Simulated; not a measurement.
Consider the substitution at a C–C bond: `CCC(C)=O` + CH₃OH → `CCC(=O)OC` + CH₄.

Computed with an electronic-structure code on PBE0-D4/def2-TZVP structures; ΔE is electronic, products minus reactants. CBS: MP2 limit from def2 TZ/QZ plus the TZ coupled-cluster correction, frozen cores. This one scheme is used for every species. DFT in def2-TZVPP. Each species was taken in one conformer, which may not be the lowest.

```tsv
level	ΔE (kJ/mol)	difference from CCSD(T)/CBS
LDA (SPW92)	-79.8	-15.8
PBE0-D4	-69.2	-5.2
r2SCANh-D4	-75.8	-11.8
r2SCAN0-D4	-73.8	-9.8
PBE	-70.8	-6.8
revPBE	-67.7	-3.7
CAM-B3LYP	-72.5	-8.5
CCSD(T)/def2-SVP	-80.3	-16.3
SCS-MP2/def2-TZVPP	-67.1	-3.1
HF/CBS(def2)	-68.1	-4.1
CCSD(T)/CBS	-64.0	0
```

Largest T1 diagnostic among the species: 0.013.

From r2SCAN to r2SCAN0 (25 % exact exchange), in def2-TZVPP and without D4, ΔE moves by +3.7 kJ/mol. At CCSD(T), def2-SVP lies −16.3 kJ/mol from the extrapolated value and def2-TZVPP −3.8 kJ/mol. Leaving LDA and LC-ωPBE aside and taking each functional with its dispersion term where it has one, the values, not all of them listed here, spread over 8.2 kJ/mol, from r2SCAN-D4 to HSE06-D4. LDA lies −9.0 kJ/mol from PBE without D4.

CCSD(T)/CBS has its own doubt, a few kJ/mol and more with outer-core shells, so smaller differences from it don't rank the levels.

Wall times of runs on species here (5 to 14 atoms): PBE0-D4/def2-TZVPP single point (4 runs), 0.25 to 6.5 s each on 2 to 4 threads; PBE0-D4/def2-TZVP vibrational analysis (4 runs), 1.7 s to 2.9 min each on 2 to 4 threads, plus one NVIDIA H100 GPU for one of the runs. The processor was Intel Xeon at 2.8 GHz (where recorded). Some hosts and some GPUs were shared with other jobs. The program was a development build.
